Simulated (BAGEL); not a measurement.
**Cl2O2S (sulfuryl chloride): a chain of runs**

We compute the energy (HF/6-31++G**), then energy and gradient (CASSCF(2,2)/6-31++G**) of Cl2O2S (sulfuryl chloride). 

The calculation is run with BAGEL 1.2.2.

## Step 1: The molecule

Cl2O2S has 5 atoms, charge 0, and is taken as a singlet. As SMILES, `O=S(=O)(Cl)Cl`. The start is not the relaxed shape.

Bond lengths: O1–S2 1.504 Å, S2–O3 1.405 Å, S2–Cl4 2.123 Å, S2–Cl5 2.031 Å. Angles: O1–S2–O3 126.7°, O1–S2–Cl4 110.3°, O1–S2–Cl5 106.2°, O3–S2–Cl4 104.7°, O3–S2–Cl5 106.3°, Cl4–S2–Cl5 99.3°.

## Step 2: A single-point energy at HF/6-31++G(d,p) (density fitting with svp-jkfit, spherical functions) (run 1)

hf.json

```json
{ "bagel" : [

{
  "title" : "molecule",
  "basis" : "6-31++gss.json",
  "df_basis" : "svp-jkfit",
  "angstrom" : true,
  "geometry" : [
    { "atom" : "O", "xyz" : [       0.926283,       0.497538,      -1.269099 ] },
    { "atom" : "S", "xyz" : [      -0.080149,       0.214583,      -0.187950 ] },
    { "atom" : "O", "xyz" : [      -1.426719,       0.614444,      -0.168342 ] },
    { "atom" : "Cl", "xyz" : [      -0.128864,      -1.862709,       0.247752 ] },
    { "atom" : "Cl", "xyz" : [       0.741967,       0.892272,       1.541227 ] }
  ]
},

{
  "title" : "hf"
},

{
  "title" : "print",
  "file" : "orbitals.molden",
  "orbitals" : true
}

]}
```

The basis set 6-31++G** is read from a file made from the Basis Set Exchange's data (not shown).

On the command line:

```bash
BAGEL_NUM_THREADS=1 BAGEL hf.json > hf.out
```

Log:

```text
* using 1 threads per process

  ===============================================================
  ===============================================================

  *** Geometry ***

  { "atom" : "O", "xyz" : [      1.750421,      0.940211,     -2.398250 ] },
  { "atom" : "S", "xyz" : [     -0.151460,      0.405503,     -0.355174 ] },
  { "atom" : "O", "xyz" : [     -2.696108,      1.161131,     -0.318120 ] },
  { "atom" : "Cl", "xyz" : [     -0.243518,     -3.520010,      0.468183 ] },
  { "atom" : "Cl", "xyz" : [      1.402114,      1.686150,      2.912497 ] },

  Number of auxiliary basis functions:      538

  Since a DF basis is specified, we compute 2- and 3-index integrals:
    o Being stored without compression. Storage requirement is 0.045 GB

  Number of basis functions:      102
  Number of electrons      :       66

    * METHOD: MOLECULE                             0.37

  *** RHF ***

  === Nuclear Repulsion ===
   393.9526765026

      * DIIS with orbital gradients will be used.

  === RHF iteration (6-31++gss.json) ===
      0      -1465.68542727          0.02367617           0.14
      1      -1465.77984192          0.02132800           0.13
      2      -1466.06132759          0.00140311           0.13
      3      -1466.06318488          0.00075962           0.13
      4      -1466.06372122          0.00019631           0.13
      5      -1466.06377174          0.00006564           0.12
      6      -1466.06377883          0.00002218           0.12
      7      -1466.06378020          0.00000979           0.12
      8      -1466.06378038          0.00000340           0.12
      9      -1466.06378041          0.00000194           0.13
     10      -1466.06378041          0.00000100           0.16
     11      -1466.06378041          0.00000045           0.13
     12      -1466.06378041          0.00000021           0.12
     13      -1466.06378041          0.00000007           0.12
     14      -1466.06378041          0.00000003           0.12
     15      -1466.06378041          0.00000002           0.12
     16      -1466.06378041          0.00000001           0.12
    * SCF iteration converged.

    * Permanent dipole moment:
           (   -0.137617,     0.300573,    -0.710767) a.u.

    * METHOD: HF                                   2.42

    * METHOD: PRINT                                0.04

  ===============================================================
```

Wall time 3.3 s (1 thread of AMD EPYC 7R43 (Zen 3), shared host); peak memory 0.27 GiB.

## Step 3: Energy and forces at CASSCF(2,2)/6-31++G(d,p) (density fitting with svp-jkfit, spherical functions, 2 states averaged) (run 2)

input.json

```json
{ "bagel": [

{
  "title": "molecule",
  "basis": "6-31++gss.json",
  "df_basis": "svp-jkfit",
  "angstrom": "true",
  "geometry": [
    { "atom": "O", "xyz": [    0.926283,    0.497538,   -1.269099 ] },
    { "atom": "S", "xyz": [   -0.080149,    0.214583,   -0.187950 ] },
    { "atom": "O", "xyz": [   -1.426719,    0.614444,   -0.168342 ] },
    { "atom": "Cl", "xyz": [   -0.128864,   -1.862709,    0.247752 ] },
    { "atom": "Cl", "xyz": [    0.741967,    0.892272,    1.541227 ] }
  ]
},
{
  "title": "hf"
},
{
  "title": "force",
  "target": 0,
  "method": [
    {
      "title": "casscf",
      "nstate": 2,
      "nact": 2,
      "nclosed": 32,
      "active": [21, 34],
      "maxiter": 200,
      "natocc": "true"
    }
  ]
}

]}
```

The basis set 6-31++G** is read from a file made from the Basis Set Exchange's data (not shown).

On the command line:

```bash
BAGEL_NUM_THREADS=1 BAGEL input.json > input.out
```

Log:

```text
* using 1 threads per process

  ===============================================================
  ===============================================================

  *** Geometry ***

  { "atom" : "O", "xyz" : [      1.750421,      0.940211,     -2.398250 ] },
  { "atom" : "S", "xyz" : [     -0.151460,      0.405503,     -0.355174 ] },
  { "atom" : "O", "xyz" : [     -2.696108,      1.161131,     -0.318120 ] },
  { "atom" : "Cl", "xyz" : [     -0.243518,     -3.520010,      0.468183 ] },
  { "atom" : "Cl", "xyz" : [      1.402114,      1.686150,      2.912497 ] },

  Number of auxiliary basis functions:      538

  Since a DF basis is specified, we compute 2- and 3-index integrals:
    o Being stored without compression. Storage requirement is 0.045 GB

  Number of basis functions:      102
  Number of electrons      :       66

    * METHOD: MOLECULE                             0.37

  *** RHF ***

  === Nuclear Repulsion ===
   393.9526765026

      * DIIS with orbital gradients will be used.

  === RHF iteration (6-31++gss.json) ===
      0      -1465.68542727          0.02367617           0.14
      1      -1465.77984192          0.02132800           0.13
      2      -1466.06132759          0.00140311           0.15
[... 13 lines of this table left out ...]
     16      -1466.06378041          0.00000001           0.12
    * SCF iteration converged.

    * Permanent dipole moment:
           (   -0.137617,     0.300573,    -0.710767) a.u.

    * METHOD: HF                                   2.45

  The gradients will be computed analytically.
  ---------------------------
      CASSCF calculation
  ---------------------------

    ==== Active orbitals : =====
         Orbital 21
         Orbital 34
    ============================

    * nstate   :      2
    * nclosed  :     32
    * nact     :      2
    * nvirt    :     68
  === CASSCF iteration (6-31++gss.json) ===

    * Using the second-order algorithm

      0  0     -1466.06426290     4.66e-03      0.02
      0  1     -1465.17140385     0.00e+00      0.02

[... 16 lines of this table left out ...]
      6  1     -1465.20498311     0.00e+00      0.56

    * Second-order optimization converged. *

     guess   0:   closed 1.                   open ..
     guess   1:   closed ..                   open 11

  === FCI iteration ===

      0  0     -1466.05799657     1.82e-02      0.00
      0  1     -1465.20498096     6.92e-04      0.00

      1  0 *   -1466.05875537     4.48e-16      0.00
      1  1 *   -1465.20498311     1.93e-16      0.00

     * ci vector, state   0, <S^2> = 0.0000
       2.     0.9970312948
       ab     0.0524128377
       ba     0.0524128377

     * ci vector, state   1, <S^2> = 0.0000
       ab     0.7051616087
       ba     0.7051616087
       2.    -0.0741067563
    * Permanent dipole moment: Unrelaxed
           (   -0.186563,    -0.129614,    -0.631731) a.u.

  === CASSCF Z-vector iteration ===

         0      0.0005171248     0.0071011347      0.22
         1      0.0005028370     0.0075855034      0.23
         2      0.0002809112     0.0072118459      0.23
[... 20 lines of this table left out ...]
        23      0.0000000006     0.0000000027      0.24
    * Permanent dipole moment: Relaxed
           (   -0.149327,     0.397710,    -0.761335) a.u.

  * Nuclear energy gradient

    o Atom   0
        x          0.0750291590
        y          0.0219510263
        z         -0.0711898380
    o Atom   1
        x         -0.0783021972
        y          0.0199389059
        z          0.0295137501
    o Atom   2
        x          0.0054115301
        y         -0.0082973675
        z          0.0127355579
    o Atom   3
        x         -0.0067124994
        y         -0.0399493080
        z          0.0126573267
    o Atom   4
        x          0.0045740075
        y          0.0063567433
        z          0.0162832032
  * Gradient computed with                              9.28

    * METHOD: FORCE                               14.08

  ===============================================================
```

Wall time 17 s (1 thread of AMD EPYC 7R43 (Zen 3), shared host); peak memory 0.27 GiB.

## Step 4: Summary of results

```
                                                                       quantity           value
                                              run 1, HF/6-31++G**: total energy  -1466.06378 Eh
                                             run 1, HF/6-31++G**: dipole moment          1.99 D
                                               run 1, HF/6-31++G**: HOMO energy       -13.78 eV
                                               run 1, HF/6-31++G**: LUMO energy        -0.36 eV
                                             run 1, HF/6-31++G**: HOMO–LUMO gap        13.42 eV
                  run 2, CASSCF(2,2)/6-31++G**: energy of the lowest of 2 roots  -1466.05876 Eh
                      run 2, CASSCF(2,2)/6-31++G**: dipole moment (lowest root)          2.22 D
                         run 2, CASSCF(2,2)/6-31++G**: largest force on an atom      5.437 eV/Å
run 2, CASSCF(2,2)/6-31++G**: lowest excitation energy within this active space        23.23 eV
```
